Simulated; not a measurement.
Two isomers of C3H5NS: A = `CC1N=C1S`, B = `CC1(S)C=N1`.

Calculated with an electronic-structure code (gas phase, PBE0-D4/def2-TZVP geometries, no zero-point term in ΔE). CBS: MP2 limit from def2 TZ/QZ plus the TZ coupled-cluster correction, frozen cores. DFT in def2-TZVPP. B3LYP here is the variant with VWN-RPA as its local correlation; programs differ in this. One conformer a species, not always the lowest.

A:

Z-matrix (Å, degrees):
```
C
C 1 1.498
H 1 1.093 2 110.5
H 1 1.094 2 111.0 3 119.5
H 1 1.091 2 110.9 3 -120.1
N 2 1.525 1 118.8 3 82.5
C 2 1.441 1 122.9 3 141.3
H 2 1.090 1 115.8 3 -60.0
S 7 1.706 2 148.3 1 76.2
H 9 1.348 7 95.7 2 -177.1
```

B:

Z-matrix (Å, degrees):
```
C
C 1 1.500
H 1 1.090 2 110.0
H 1 1.093 2 110.4 3 -119.8
H 1 1.093 2 110.9 3 120.3
S 2 1.801 1 111.2 3 177.6
C 2 1.432 1 123.9 3 -23.7
N 2 1.509 1 119.0 3 36.0
H 6 1.341 2 96.3 1 -178.5
H 7 1.084 2 153.0 1 -83.4
```

Which is lower in electronic energy at CCSD(T)/CBS, and by how much? (An estimate is asked.)

The program gave: A, by 22.9 kJ/mol.

Give E(B) − E(A) in kJ/mol with HF/def2-TZVPP, CCSD/def2-TZVPP, PBE0-D4, CCSD(T)/def2-TZVPP, ωB97M-V, B3LYP-D4, r2SCAN-D4. (Estimate.)

The program gave: HF/def2-TZVPP 28.3, CCSD/def2-TZVPP 25.8, PBE0-D4 32.4, CCSD(T)/def2-TZVPP 26.1, ωB97M-V 25.9, B3LYP-D4 32.4, r2SCAN-D4 34.3. None reverses the order clearly.

Largest T1 diagnostic: 0.012.

From PBE to PBE0 (25 % exact exchange), in def2-TZVPP and without D4, E(B) − E(A) moves by −3.2 kJ/mol. The D4 term adds −3.2 kJ/mol with B3LYP and −1.5 kJ/mol with PBE0; it sums over pairs of atoms, weighted by their polarisabilities, and B3LYP, whose exchange is more repulsive, gets the larger term.

Wall-clock times of runs on species here (10 atoms): PBE0-D4/def2-TZVPP single point (2 runs), 1.9 to 2.8 s each; B3LYP-D4/def2-TZVPP single point (2 runs), 3 to 4.4 s each; r2SCAN-D4/def2-TZVPP single point (2 runs), 3.1 to 4.9 s each; wB97M-V/def2-TZVPP single point (2 runs), 7.5 to 11 s each; PBE0-D4/def2-TZVP relaxation (2 runs), 18 to 22 s each; CCSD(T)/def2-TZVPP single point (2 runs), 74 s to 2 min each. They ran on 4 threads of Arm Neoverse V1 or Arm Neoverse V2. The hosts were shared with other jobs. The program was a development build.
